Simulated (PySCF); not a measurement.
Complexes of ethylene

Gas-phase complexes of ethylene, each in one structure from a short search with a few starts, optimised by PBE0-D3(BJ)/def2-SVPD or PBE0-D3(BJ)/def2-TZVPD; other ways of binding may lie lower. Energies in kcal/mol, wB97M-D3(BJ)/def2-TZVPD, counterpoise-corrected (PySCF): interaction is complex less parts frozen as they stand in it, binding adds what it costs to deform them. Contacts are written partner···ethylene; electrostatic, Pauli and orbital are terms of the uncorrected same energy, whose rest is dispersion or correlation.

Frequency runs check only 3 of the 7 structures; these show no clear imaginary mode. 2 further partners within 0.25 kcal/mol of a listed one are not ranked.

Task: Order these partners of ethylene by binding energy, strongest first: GeH3F, water, bromine monochloride, BeCl2, chlorine monofluoride, ammonium, bromine monofluoride.

Result: ammonium (-12.2), BeCl2 (-8.4), bromine monofluoride (-5.8), chlorine monofluoride (-3.8), water (-2.7), GeH3F (-2.0), bromine monochloride (-0.9).
```json
{"partner": "ammonium", "contact": "H···C", "distance (Å)": "2.14", "binding": "-12.2", "interaction": "-13.2", "electrostatic": "-11.4", "Pauli": "12.9", "orbital": "-13.1"}
{"partner": "BeCl2", "contact": "Be···C", "distance (Å)": "2.25", "binding": "-8.4", "interaction": "-17.4", "electrostatic": "-27.2", "Pauli": "36.9", "orbital": "-24.7"}
{"partner": "bromine monofluoride", "contact": "Br···C", "distance (Å)": "2.54", "binding": "-5.8", "interaction": "-8.7", "electrostatic": "-34.5", "Pauli": "58.1", "orbital": "-30.8"}
{"partner": "chlorine monofluoride", "contact": "Cl···C", "distance (Å)": "2.53", "binding": "-3.8", "interaction": "-4.9", "electrostatic": "-23.9", "Pauli": "42.3", "orbital": "-21.8"}
{"partner": "water", "contact": "H···C", "distance (Å)": "2.45", "binding": "-2.7", "interaction": "-2.7", "electrostatic": "-3.7", "Pauli": "3.7", "orbital": "-1.8"}
{"partner": "GeH3F", "contact": "F···H", "distance (Å)": "2.50", "binding": "-2.0", "interaction": "-2.0", "electrostatic": "-2.4", "Pauli": "2.3", "orbital": "-0.7"}
{"partner": "bromine monochloride", "contact": "Cl···C", "distance (Å)": "2.91", "binding": "-0.9", "interaction": "-1.7", "electrostatic": "-8.3", "Pauli": "13.6", "orbital": "-5.6"}
```

Run times: 12 timed runs behind this (inputs of 8 to 11 atoms) took 18 s to 7.7 min of wall time each (median 56 s), on one thread of various AMD EPYC, Arm Neoverse and Intel Xeon processors. The hosts were shared with other jobs.
